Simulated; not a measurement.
We consider CdGa2Te4 (I-4, No. 82), described by dielectric-dependent PBEsol hybrid (PAW).

Numerical settings: plane-wave cutoff 460 eV, 6×6×6 k mesh, Fermi–Dirac smearing 0.01 eV, scalar-relativistic PAW data made under PBE.

Cell (measured lattice):

Space group I-4 (No. 82); a = b = 6.0930 Å, c = 11.8100 Å, α = β = γ = 90.00°

| atom | site | symmetry | x | y | z |
|---|---|---|---|---|---|
| Cd | 2a | -4.. | 0.0000 | 0.0000 | 0.0000 |
| Ga | 2c | -4.. | 0.0000 | 0.5000 | 0.2500 |
| Ga | 2b | -4.. | 0.0000 | 0.0000 | 0.5000 |
| Te | 8g | 1 | 0.2700 | 0.2600 | 0.1350 |
(The calculation used a cell of 7 atoms; values per cell refer to that cell.)

Problem. Estimate the band gap that the calculation returns.

Solution. 
band gap: 1.84 eV (on the SCF k mesh)

Note: cell and atoms aren't relaxed at this level (largest force component 0.39 eV/Å, pressure 1.6 GPa).

Spin–orbit coupling is not included; with these elements it can move the gap by several tenths of an eV or more.

The computed numbers hold no vibrational or temperature effects.

Cost on a shared machine: roughly 60 core-minutes.
